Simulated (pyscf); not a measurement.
Optimised with ωB97X-D3(BJ)/def2-SVP in PySCF. MP2 and CC: frozen core, UHF for open shells. ΔMP2 is the change of the MP2 total energy from the triple- to the quadruple-zeta basis.

**Question.** How much does it cost (ΔH, 298 K, CCSD(T)/def2-TZVPP + ΔMP2(QZVPP)) to split B–NH–SiH₃ [singlet] at its N–Si bond into [B=NH]• + SiH₃•?

**Answer.** N–Si to [B=NH]• + SiH₃•: 3.11 eV. The brackets in [B=NH]• place the spin on no one atom; how it spreads was not checked. B–NH–SiH₃ [singlet] lies 1.93 eV over its isomer HB=N–SiH₃ (electronic energy, ωB97M-D3(BJ)/def2-TZVP). The CCSD(T) − MP2 part came from the unnamed code, without density fitting, on the same reference. The term symbol of open-shell B=NH was not checked; spin-orbit terms are left out.
